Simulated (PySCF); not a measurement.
Gas-phase reaction: AlH(CH₃)₂ + O → Al(CH₃)₂OH

Energies from PySCF, thermal terms from the rigid-rotor harmonic-oscillator model, ideal gas at 1 bar. † marks an energy on the PBE0/def2-TZVP geometry and frequencies; other levels use their own. CCSD(T) freezes the core. 6-31G* has spherical d functions here. Open shells (unrestricted): O (multiplicity 3, electronic degeneracy 9); the rest are closed-shell singlets. Spin-orbit splitting is ignored; it lowers the true energy and changes the entropy of O. Methyl groups turn as free rotors in AlH(CH₃)₂, Al(CH₃)₂OH. AlH(CH₃)₂, Al(CH₃)₂OH: computed as isolated molecules; such fragments, hydroxides, amides, oligomers or adducts are transient or little studied in the gas. CCSD(T) isn't extrapolated to the basis-set limit. The harmonic model lacks anharmonicity and excited electronic states, which grow with temperature; levels with a mode under 35 cm⁻¹ are left out.

ΔH° and ΔS° at 298 K: BLYP/def2-TZVP† -616 kJ, -128 J/K; CCSD(T)/def2-SVP† -562 kJ, -128 J/K; HF/6-31G* -359 kJ, -128 J/K.

Question: With the heat capacities included, give log10 K (1 bar) at 500, 1000, 1200, 1400, 1800 K from BLYP/def2-TZVP†, CCSD(T)/def2-SVP†, HF/6-31G*.

Answer: 
```
T (K)  BLYP/def2-TZVP†  CCSD(T)/def2-SVP†  HF/6-31G*
-----  ---------------  -----------------  ---------
500               57.7               52.1       30.8
1000              25.5               22.7       12.0
1200              20.1               17.8        8.9
1400              16.3               14.3        6.6
1800              11.2                9.6        3.7
```
